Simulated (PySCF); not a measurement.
## Computed spin Hamiltonian

C2H3F3N (doublet state).
Z-matrix (Å and degrees, GFN2-xTB geometry), rows numbered from 1:
```
N 
C   1  1.3858
C   2  1.5360  1  117.15
F   3  1.3402  2  111.97  1    48.77
F   3  1.3417  2  111.82  1   168.86
F   3  1.3397  2  112.03  1   -71.14
H   1  1.0168  2  113.75  3    -9.33
H   2  1.1034  1  109.17  3  -124.11
H   2  1.1069  1  108.84  3   122.28
```

The hyperfine couplings belong to this conformer and change with its torsions.

As a line formula: `[NH]CC(F)(F)F` [radical].

Method: UKS B3LYP, pcH-1 on C F H N, non-relativistic, mean-field spin-orbit, GIAO in PySCF 2.14.0. One conformer (not necessarily the lowest) at the GFN2-xTB geometry, without solvent, vibrations or thermal averaging. Couplings are sensitive to structure, and on GFN2-xTB geometries they can be far from those on DFT ones. The SCF solution wasn't tested for stability.

- g1, g2, g3: 2.00221, 2.00373, 2.00750
- g_iso: 2.00448
- Form of g: rhombic: the two nearest values differ by 29 % of g3 − g1
- ⟨S²⟩: 0.7534 (exact 0.7500)
- α and β electrons: 25, 24
- HOMO–LUMO gap, α and β orbitals: 9.26, 4.76 eV
- Total energy: -432.26030 Eh

Hyperfine couplings atom by atom, in MHz; T1 to T3 are the principal values of the dipolar part; ρ(0) is the spin density at the nucleus:

```tsv
atom	isotope	a_iso	T1	T2	T3	Mulliken spin population	ρ(0) (bohr⁻³)
N1	14N	32.3	-44.5	-43.6	88.1	0.97	0.1001
C2	13C	-39.1	-5.0	0.4	4.6	-0.08	-0.0348
C3	13C	-0.1	-1.2	-0.8	2.0	0.00	-0.0001
F4	19F	-1.9	-3.2	-1.2	4.4	0.00	-0.0004
F5	19F	-3.2	-2.6	-0.6	3.2	0.00	-0.0008
F6	19F	0.9	-4.0	-0.5	4.5	0.00	0.0002
H7	1H	-60.9	-53.3	-9.2	62.6	-0.03	-0.0136
H8	1H	126.4	-6.9	-4.5	11.4	0.05	0.0283
H9	1H	190.8	-7.4	-3.6	11.0	0.08	0.0427
```

The largest Mulliken spin populations are on N1 (+0.97), H9 (+0.08) and C2 (-0.08). N1 is the only atom above +0.15. The positive populations add up to 1.11 and the negative ones to -0.11, together 2S = 1.

Under fast tumbling the dipolar parts average out, and these isotropic splittings remain: 2 × 1H (H8/H9, I = 1/2, 3 lines) with 5.65 mT, 1 × 1H (H7, I = 1/2, 2 lines) with 2.17 mT, 1 × 14N (N1, I = 1, 3 lines) with 1.15 mT and 3 × 19F (F4/F5/F6, I = 1/2, 4 lines) with 0.05 mT.

Class means assume fast exchange of nuclei equivalent by connectivity; if that motion is slow, each nucleus keeps its own coupling. The 1H value of +158.6 MHz is a mean of couplings from 126.4 to 190.8 MHz in this one geometry, not an average over conformers.

The 13C coupling of C2 (-39.1 MHz) shows only in satellite lines or after enrichment, since that isotope makes up about 1.07 % of natural carbon.

Timing: the PySCF run behind this (9 atoms in its input) took 47 s on one thread of AMD EPYC, with a peak memory of 0.56 GiB. The host was shared, so the time is rough.
